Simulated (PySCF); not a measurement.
A species of formula C4H3ClS has this rotational fingerprint, computed with PBE0-D3(BJ)/def2-TZVP geometry optimisation, gas phase in PySCF 2.14.0:

```
Rotational constants : A = 7228, B = 1521, C = 1256 MHz
Dipole components    : |μa| = 1.19 D, |μb| = 0.42 D, |μc| = 0.00 D
Inertial defect      : 0.00 u·Å²
κ                    : -0.91
```

Question: Which structure is it? (One computed conformer of each.)
A. 2-chlorothiophene (`Clc1cccs1`)
B. 3-chlorothiophene (`Clc1ccsc1`)

Answer: B. It is Clc1ccsc1, a near-prolate asymmetric top, point group Cs. The candidates at the same level (rigid rotor, commonest isotopes):

```csv
SMILES,A (MHz),B (MHz),C (MHz),μa (D),μb (D),μc (D),Δ (u·Å²),point group,rotor
Clc1ccsc1,7228,1521,1256,1.19,0.42,0.00,0.00,Cs,near-prolate asymmetric top
Clc1cccs1,5462,1888,1403,1.43,0.58,0.00,0.00,Cs,asymmetric top
```

`Clc1cccs1` has A 24 % too low. In the right answer the mirror of this Cs structure is the ab plane, so μc vanishes by symmetry. No structure here is proved a minimum.

Timing: of two timed runs behind this (PBE0-D3(BJ)/def2-TZVP geometry optimisation; inputs of 9 atoms), the shorter took 4.3 min of wall time and the longer 4.6 min, on one thread of Arm Neoverse N1. The hosts were shared with other jobs, which can slow a run.
